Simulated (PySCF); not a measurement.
# doublet [CHClF2]+: levels of theory compared

We compute a comparison of 6 runs (UHF/STO-3G, U-r2SCAN/6-311+G**, UB2PLYP/6-311+G**, UBHLYP/6-311+G**, UTPSS/6-311+G**, USCS-MP2/6-311+G**) of doublet [CHClF2]+. 

Program for the calculation: PySCF 2.14.0.

3 further runs of the same task are left out: 3 set aside as unsound or not needed. Runs told in other sessions of the task aren't counted.

## 1. Starting point

The species is [CHClF2]+ (5 atoms), meant as a doublet with charge +1. SMILES of the parent species: `FC(F)Cl`. Geometry: relaxed at PBE0-D4/def2-TZVP. That shape belongs to the parent species and isn't relaxed for this state.

Bond lengths: F1–C2 1.334 Å, C2–F3 1.334 Å, C2–Cl4 1.763 Å, C2–H5 1.090 Å. Angles: F1–C2–F3 108.3°, F1–C2–Cl4 109.7°, F3–C2–Cl4 109.7°, F1–C2–H5 110.0°, F3–C2–H5 110.0°, Cl4–C2–H5 109.0°.

## 2. A single-point energy at UHF/STO-3G (run 1)

start.xyz

```xyz
5

F      0.038900    -0.568100     1.222300
C      0.109400     0.023600     0.028300
F      0.844200    -0.745900    -0.776900
Cl    -1.511000     0.208900    -0.640800
H      0.568600     1.007800     0.125800
```

run.py

```python
from pyscf import gto

mol = gto.Mole()
mol.atom = 'start.xyz'
mol.spin = 1
mol.basis = 'sto-3g'
mol.max_memory = 1860
mol.charge = 1
mol.verbose = 4
mol.build()

hf = mol.UHF()
hf.conv_tol = 1e-10
hf.kernel()
if not hf.converged:
    hf = hf.newton().run(hf.mo_coeff, hf.mo_occ)

energy = hf.e_tot
print('E = %.10f Eh' % energy)
```

On the command line:

```
OMP_NUM_THREADS=1 python run.py
```

What it wrote:

```text
PySCF version 2.14.0

[INPUT] num. atoms = 5
[INPUT] num. electrons = 41
[INPUT] charge = 1
[INPUT] spin (= nelec alpha-beta = 2S) = 1
[INPUT] symmetry False subgroup None
[INPUT] Mole.unit = angstrom
[INPUT] Symbol           X                Y                Z      unit          X                Y                Z       unit  Magmom
[INPUT]  1 F      0.038900000000  -0.568100000000   1.222300000000 AA    0.073510346246  -1.073553411365   2.309812242056 Bohr   0.0
[INPUT]  2 C      0.109400000000   0.023600000000   0.028300000000 AA    0.206736038027   0.044597536540   0.053479249325 Bohr   0.0
[INPUT]  3 F      0.844200000000  -0.745900000000  -0.776900000000 AA    1.595306794358  -1.409546716313  -1.468128226175 Bohr   0.0
[INPUT]  4 Cl    -1.511000000000   0.208900000000  -0.640800000000 AA   -2.855376174218   0.394763787422  -1.210936500621 Bohr   0.0
[INPUT]  5 H      0.568600000000   1.007800000000   0.125800000000 AA    1.074498274428   1.904465988337   0.237727546470 Bohr   0.0

[... 105 lines left out ...]
SCF not converged.
SCF energy = -688.209189566112 after 50 cycles  <S^2> = 0.78254847  2S+1 = 2.0322878
[... 47 lines left out ...]
converged SCF energy = -688.248076679781  <S^2> = 0.75284433  2S+1 = 2.0028423
E = -688.2480766798 Eh
```

Run time: 1.1 s. Hardware: 1 thread of Arm Neoverse V1, shared host; peak memory 0.11 GiB.

## 3. The energy at U-r2SCAN/6-311+G(d,p) (run 2)

input.py

```python
from pyscf import gto, dft

system = gto.Mole()
system.atom = [
    ('F', (0.038900, -0.568100, 1.222300)),
    ('C', (0.109400, 0.023600, 0.028300)),
    ('F', (0.844200, -0.745900, -0.776900)),
    ('Cl', (-1.511000, 0.208900, -0.640800)),
    ('H', (0.568600, 1.007800, 0.125800)),
]
system.spin = 1
system.verbose = 4
system.charge = 1
system.basis = '6-311+g**'
system.max_memory = 1860
system.build()

mf = dft.UKS(system)
mf.xc = 'r2scan'
mf.grids.level = 5
mf.conv_tol = 1e-10
mf.kernel()
if not mf.converged:
    mf = mf.newton().run(mf.mo_coeff, mf.mo_occ)

e_final = mf.e_tot
print(f'total energy: {e_final:.8f} hartree')
```

On the command line:

```
OMP_NUM_THREADS=1 python input.py
```

What it wrote:

```text
PySCF version 2.14.0

[INPUT] num. atoms = 5
[INPUT] num. electrons = 41
[INPUT] charge = 1
[INPUT] spin (= nelec alpha-beta = 2S) = 1
[INPUT] symmetry False subgroup None
[INPUT] Mole.unit = angstrom
[INPUT] Symbol           X                Y                Z      unit          X                Y                Z       unit  Magmom
[INPUT]  1 F      0.038900000000  -0.568100000000   1.222300000000 AA    0.073510346246  -1.073553411365   2.309812242056 Bohr   0.0
[INPUT]  2 C      0.109400000000   0.023600000000   0.028300000000 AA    0.206736038027   0.044597536540   0.053479249325 Bohr   0.0
[INPUT]  3 F      0.844200000000  -0.745900000000  -0.776900000000 AA    1.595306794358  -1.409546716313  -1.468128226175 Bohr   0.0
[INPUT]  4 Cl    -1.511000000000   0.208900000000  -0.640800000000 AA   -2.855376174218   0.394763787422  -1.210936500621 Bohr   0.0
[INPUT]  5 H      0.568600000000   1.007800000000   0.125800000000 AA    1.074498274428   1.904465988337   0.237727546470 Bohr   0.0

[... 44 lines left out ...]
WARN: HOMO -0.340819284745604 >= LUMO -0.340819284745593
[... 62 lines left out ...]
converged SCF energy = -698.083948264066  <S^2> = 0.75375272  2S+1 = 2.0037492
total energy: -698.08394826 hartree
```

Run time: 91 s. Hardware: 1 thread of Arm Neoverse V1, shared host; peak memory 0.56 GiB.

Runs 3 to 4 aren't shown in full; the table further down has their settings and results.

## 4. The energy at UTPSS/6-311+G(d,p) (run 5)

run.py

```python
from pyscf import gto, dft

mol = gto.M(
    atom='''
F        0.038900      -0.568100       1.222300
C        0.109400       0.023600       0.028300
F        0.844200      -0.745900      -0.776900
Cl      -1.511000       0.208900      -0.640800
H        0.568600       1.007800       0.125800
''',
    spin=1,
    verbose=3,
    max_memory=1860,
    charge=1,
    basis='6-311+g**',
)

ks = dft.UKS(mol, xc='tpss')
ks.conv_tol = 1e-10
ks.grids.level = 5
ks.kernel()
if not ks.converged:
    ks = ks.newton().run(ks.mo_coeff, ks.mo_occ)

e_tot = ks.e_tot
print('E = %.10f Eh' % e_tot)
```

On the command line:

```
OMP_NUM_THREADS=1 python run.py
```

What it wrote:

```text
WARN: HOMO -0.333700018359997 >= LUMO -0.333700018359995

WARN: HOMO -0.529135916960718 >= LUMO -0.528404268029498

converged SCF energy = -698.263152001372  <S^2> = 0.75257007  2S+1 = 2.0025684
E = -698.2631520014 Eh
```

Run time: 92 s. Hardware: 1 thread of Arm Neoverse V1, shared host; peak memory 0.58 GiB.

## 5. A single-point energy at USCS-MP2/6-311+G(d,p) (run 6)

input.py

```python
from pyscf import gto, scf, mp

mol = gto.Mole()
mol.atom = [
    ('F', (0.038900, -0.568100, 1.222300)),
    ('C', (0.109400, 0.023600, 0.028300)),
    ('F', (0.844200, -0.745900, -0.776900)),
    ('Cl', (-1.511000, 0.208900, -0.640800)),
    ('H', (0.568600, 1.007800, 0.125800)),
]
mol.charge = 1
mol.spin = 1
mol.basis = '6-311+g**'
mol.verbose = 3
mol.max_memory = 1860
mol.build()

mf = scf.UHF(mol)
mf.conv_tol = 1e-10
mf.kernel()
if not mf.converged:
    mf = mf.newton().run(mf.mo_coeff, mf.mo_occ)

pt = mp.MP2(mf, frozen=8).run()
e_tot = mf.e_tot + 1.2 * pt.e_corr_os + pt.e_corr_ss / 3
print('Final energy', e_tot)
```

On the command line:

```
OMP_NUM_THREADS=1 python input.py
```

What it wrote:

```text
converged SCF energy = -696.46989894468  <S^2> = 0.75812846  2S+1 = 2.008112
E(UMP2) = -697.137009325879  E_corr = -0.667110381198403
E(SCS-UMP2) = -697.115952649733  E_corr = -0.646053705052654
Final energy -697.1159526497328
```

Run time: 5.7 s. Hardware: 1 thread of Arm Neoverse V1, shared host; peak memory 0.28 GiB.

## 6. All runs side by side

```
run               level  integration grid  frozen core orbitals  energy (Eh)  HOMO energy (eV)  LUMO energy (eV)   ⟨S²⟩  wall time
  1          UHF/STO-3G                 –                     –  -688.248077            -20.09             -9.49  0.753      1.1 s
  2  U-r2SCAN/6-311+G**                 5                     –  -698.083948            -16.61            -16.02  0.754       91 s
  3   UB2PLYP/6-311+G**                 5                     8  -697.897639            -19.66            -13.54  0.755       44 s
  4    UBHLYP/6-311+G**                 5                     –  -698.112354            -19.70            -14.04  0.754       41 s
  5     UTPSS/6-311+G**                 5                     –  -698.263152            -16.28            -16.04  0.753       92 s
  6  USCS-MP2/6-311+G**                 –                     8  -697.115953            -22.38            -10.17  0.758      5.7 s
```

## 7. Outcome

| quantity | value |
| --- | --- |
| run 6: total energy | -697.11595 Eh |
| run 6: HOMO energy (Hartree–Fock orbitals) (highest over α and β) | -22.38 eV |
| run 6: LUMO energy (Hartree–Fock orbitals) (lowest over α and β) | -10.17 eV |
| run 6: correlation energy (8 core orbitals frozen) | -646.1 mEh |
| run 6: ⟨S²⟩ of the reference determinant | 0.758 |

Totals of different functionals can't be ranked against each other. In run 1 the basis is minimal, so the values are rough. All runs together took 4.6 min, the longest 92 s.
